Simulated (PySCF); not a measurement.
# [B2H4]− (SMILES B[BH2-]): UM06-2X/STO-6G

Aim: the vertical doublet–quartet gap of [B2H4]− at UM06-2X/STO-6G, from 2 runs. The job is set up through a Python script.

The calculation is run with PySCF 2.14.0.

8 further runs of the same task are left out: 8 set aside as unsound or not needed.

## 1. The system as given

[B2H4]− has 6 atoms, charge -1, and is taken as a doublet. SMILES: `B[BH2-]`. The coordinates come from a GFN2-xTB relaxation.

Bond lengths: B1–B2 1.583 Å, B1–H3 1.228 Å, B1–H4 1.229 Å, B2–H5 1.229 Å, B2–H6 1.228 Å. Angles: B1–B2–H5 124.8°, B1–B2–H6 125.3°, B2–B1–H3 125.2°, B2–B1–H4 125.2°, H5–B2–H6 109.9°, H3–B1–H4 109.6°.

## 2. A single-point energy at UM06-2X/STO-6G

The input, input.xyz:

```xyz
6

B     -0.171550    -0.771400    -0.025300
B      0.169320     0.773700     0.027330
H     -0.580440    -1.438850     0.921010
H     -0.069910    -1.485390    -1.020680
H      0.575700     1.435470    -0.925390
H      0.076890     1.486470     1.023030
```

The input, calc.py:

```python
from pyscf import gto, dft

mol = gto.M(
    atom='input.xyz',
    max_memory=1860,
    charge=-1,
    spin=1,
    verbose=3,
    basis='sto-6g',
)

mf = dft.UKS(mol, xc='m06-2x')
mf.grids.level = 5
mf.conv_tol = 1e-10
mf.kernel()
if not mf.converged:
    mf = mf.newton().run(mf.mo_coeff, mf.mo_occ)

e_final = mf.e_tot
print('Final energy', e_final)
```

Started as:

```console
$ OMP_NUM_THREADS=1 python calc.py
```

Output:

```text
WARN: HOMO -0.0962425027344727 >= LUMO -0.0962425027344729

converged SCF energy = -51.7879532874559  <S^2> = 0.75240807  2S+1 = 2.0024066
Final energy -51.7879532874559
```

It took 7.5 s on 1 thread of Intel Xeon Platinum 8259CL at 2.50GHz (Skylake/Cascade Lake), shared host; peak memory 0.2 GiB.

## 3. The quartet, same level

The input, run.py:

```python
from pyscf import gto, dft

mol = gto.Mole()
mol.atom = '''
B     -0.324183    -1.457735    -0.047810
B      0.319968     1.462081     0.051646
H     -1.096873    -2.719032     1.740457
H     -0.132111    -2.806980    -1.928806
H      1.087915     2.712645    -1.748734
H      0.145301     2.809021     1.933247
'''
mol.unit = 'bohr'
mol.charge = -1
mol.max_memory = 1860
mol.spin = 3
mol.verbose = 3
mol.basis = 'sto-6g'
mol.build()

myscf = dft.UKS(mol, xc='m06-2x')
myscf.grids.level = 5
myscf.conv_tol = 1e-10
myscf.kernel()
if not myscf.converged:
    myscf = myscf.newton().run(myscf.mo_coeff, myscf.mo_occ)

etot = myscf.e_tot
print('Final energy', etot)
```

Started as:

```console
$ OMP_NUM_THREADS=1 python run.py
```

Output:

```text
WARN: HOMO 0.132442678773632 >= LUMO -0.275462192697816

WARN: HOMO 0.342166445624509 >= LUMO 0.252819303268823

WARN: HOMO 0.287499158393907 >= LUMO 0.212249575253946

WARN: HOMO 0.286317448651798 >= LUMO 0.221473453060137

WARN: HOMO 0.284815852238045 >= LUMO 0.226955459244428

WARN: HOMO 0.284537442110417 >= LUMO 0.227240256606076

WARN: HOMO 0.284481736426472 >= LUMO 0.227601785208476

WARN: HOMO 0.284480482259786 >= LUMO 0.227677265004161

WARN: HOMO 0.284488454776931 >= LUMO 0.227606873055757

WARN: HOMO 0.284488934732337 >= LUMO 0.227598842536344

WARN: HOMO 0.284489004883118 >= LUMO 0.227598664963756

WARN: HOMO 0.284489017220335 >= LUMO 0.227598650484893

converged SCF energy = -51.5167880831635  <S^2> = 3.7574304  2S+1 = 4.0037135
Final energy -51.516788083163476
```

It took 9 s on 1 thread of Intel Xeon Platinum 8259CL at 2.50GHz (Skylake/Cascade Lake), shared host; peak memory 0.2 GiB.

## 4. What came out

Level: UM06-2X/STO-6G.

| quantity | value |
| --- | --- |
| doublet: total energy | -51.78795 Eh |
| doublet: HOMO energy (highest over α and β) | 3.67 eV |
| doublet: LUMO energy (lowest over α and β) | 10.31 eV |
| doublet: ⟨S²⟩ | 0.752 |
| quartet: total energy | -51.51679 Eh |
| quartet: HOMO energy (highest over α and β) | 7.74 eV |
| quartet: ⟨S²⟩ | 3.757 |
| vertical energy of the quartet above the doublet | 7.379 eV |

What this shows: At this shape the quartet lies 7.38 eV (170 kcal/mol) above the doublet. For an anion a state so high probably lies above electron detachment. In a minimal basis such a difference can be off by several eV, whatever the method. The HOMO (doublet) lies at positive energy, 3.67 eV; only total energies tell whether the electron is bound. The HOMO (quartet) lies at positive energy, 7.74 eV; only total energies tell whether the electron is bound.
